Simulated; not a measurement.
Species: CH₃Be (charge 0, doublet). SMILES: [Be][CH3]
Structure (B3LYP-D3(BJ)/def2-TZVP minimum search):
```xyz
5

Be    -0.9099    -0.5264    -0.6938
C      0.3079     0.1781     0.2348
H      0.8673    -0.5750     0.8002
H     -0.1013     0.8929     0.9569
H      1.0265     0.7190    -0.3903
```
Charge 0, spin multiplicity 2.

Wanted: enthalpy of formation at 298 K, in kcal/mol. Conventions: UHF or UKS for open shells; spin-orbit terms left out; six Cartesian d functions in 6-31G* and its kin unless marked 5d; no dispersion term unless named; non-relativistic. Ab initio and DFT rows: single points at B3LYP-D3(BJ) geometries, with unscaled harmonic terms from B3LYP/6-31G* at its own minima, enthalpies of formation by atomisation with measured atoms. The Hartree-Fock reference of Be atom is unstable towards a lower, spin-broken solution. The spin state of an ion or metal species was assumed, not searched.

| species | coefficient | E at HF/6-31G*, Eh | E at wB97M-V/def2-TZVPD, Eh | H(298 K) - E, kcal/mol |
|---|---|---|---|---|
| [Be][CH3] (CH3Be) | +1 | -54.19771 | -54.56132 | 24.69 |
| Be atom | -1 | -14.56694 | -14.66104 | - |
| C atom | -1 | -37.68086 | -37.84643 | - |
| H atom | -3 | -0.49823 | -0.49411 | - |

The atoms take no thermal term, since their enthalpies of formation at 0 K are used: the result is the sum of coefficient times E, plus the molecule's thermal term, plus number times (enthalpy of formation minus H(298) - H(0)) over the atoms. Measured values of the atoms (G2/97 table in ASE), kcal/mol:

| atom | number | enthalpy of formation of the gas at 0 K | H(298) - H(0) of the element's standard state |
|---|---|---|---|
| Be | 1 | 76.48 | 0.46 |
| C | 1 | 169.98 | 0.25 |
| H | 3 | 51.63 | 1.01 |

 1 Eh = 627.5095 kcal/mol.

Q: Work the quantity out at each level.

A: 
- HF/6-31G*: the sum of coefficient times E is -0.45522 Eh, or -285.65 kcal/mol; the thermal terms add 24.69; the atoms' measured terms add 397.61. Result: 136.6 kcal/mol.
- wB97M-V/def2-TZVPD: the sum of coefficient times E is -0.57152 Eh, or -358.63 kcal/mol; the thermal terms add 24.69; the atoms' measured terms add 397.61. Result: 63.7 kcal/mol.
